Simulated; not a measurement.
Cost and result for the atomization energy of C$_{3}$H$_{2}$O$_{2}$ (7 atoms, 6 bonds).

| atom | x (Å) | y (Å) | z (Å) |
| --- | --- | --- | --- |
| O1 | 1.334 | -0.776 | 1.905 |
| C2 | 0.546 | -0.326 | 1.207 |
| C3 | -0.354 | 0.188 | 0.382 |
| C4 | -0.143 | 0.100 | -1.058 |
| O5 | 0.805 | -0.414 | -1.599 |
| H6 | -1.227 | 0.663 | 0.808 |
| H7 | -0.960 | 0.564 | -1.645 |

Charge 0, multiplicity 1. The bonds changed during the relaxation, so this is another structure than the one it started from. Geometry: relaxed with PBE0-D4/def2-TZVP. Program: an electronic-structure code. All runs use 2 threads of an Arm Neoverse V1 on a shared host. Times are those of one run each, without the atoms' runs, and a repeat can differ threefold. Electronic energies, without spin–orbit coupling; frozen cores. CCSD(T)/CBS adds CCSD(T) − MP2 in def2-TZVPP to the MP2 limit, and its time is that of the two runs behind it. T1 = 0.018. B3LYP takes the VWN-RPA correlation (the form of Gaussian; ORCA's B3LYP/G).

CCSD(T)/CBS is a level of theory with its own doubt, some kJ/mol a heavy atom from the limit and from the frozen cores, so smaller differences don't rank the functionals.

```tsv
level	functions	wall time
LDA (SPW92)/def2-TZVPP	183	1.1 s
revPBE-D4/def2-TZVPP	183	1.8 s
PBE-D4/def2-TZVPP (with forces)	183	2.2 s
PBE0-D4/def2-TZVPP	183	2.4 s
CAM-B3LYP-D4/def2-TZVPP	183	2.9 s
B3LYP-D4/def2-TZVPP (with forces)	183	3.2 s
CCSD(T)/def2-SVP	80	3.2 s
r2SCAN-D4/def2-TZVPP (with forces)	183	4.3 s
ωB97X-V/def2-TZVPP	183	6.5 s
ωB97M-V/def2-TZVPP (with forces)	183	9 s
MP2/def2-QZVPP	345	19 s
CCSD(T)/def2-TZVPP	183	68 s
CCSD(T)/CBS(def2)	–	87 s
```

(1) What atomization energy does each give, and how far from CCSD(T)/CBS? (An estimate is asked.)

## Answers

(1) The calculation gave: 
```tsv
level	atomization (kJ/mol)	difference from CCSD(T)/CBS	per bond
LDA (SPW92)/def2-TZVPP	3986.9	665.9	111.0
revPBE-D4/def2-TZVPP	3415.2	94.2	15.7
PBE-D4/def2-TZVPP (with forces)	3532.2	211.2	35.2
PBE0-D4/def2-TZVPP	3382.8	61.8	10.3
CAM-B3LYP-D4/def2-TZVPP	3352.3	31.3	5.2
B3LYP-D4/def2-TZVPP (with forces)	3348.2	27.2	4.5
CCSD(T)/def2-SVP	3183.1	-137.9	-23.0
r2SCAN-D4/def2-TZVPP (with forces)	3381.2	60.2	10.0
ωB97X-V/def2-TZVPP	3340.3	19.3	3.2
ωB97M-V/def2-TZVPP (with forces)	3352.6	31.6	5.3
MP2/def2-QZVPP	3430.1	109.1	18.2
CCSD(T)/def2-TZVPP	3228.2	-92.8	-15.5
CCSD(T)/CBS(def2)	3321.0	0.0	0.0
```

At CCSD(T), def2-SVP lies −137.9 kJ/mol from the extrapolated value and def2-TZVPP −92.8 kJ/mol: correlation converges slowly with the basis, and small sets miss more of it in the bonded molecule than in its fragments. The D4 term adds +18.3 kJ/mol with B3LYP and +9.5 kJ/mol with PBE0; it sums over pairs of atoms, weighted by their polarisabilities, and B3LYP, whose exchange is more repulsive, gets the larger term. From BLYP to BHLYP (50 % exact exchange), in def2-TZVPP and without D4, the atomization energy moves by −242.7 kJ/mol: exact exchange takes away binding that semilocal exchange gives to molecules.
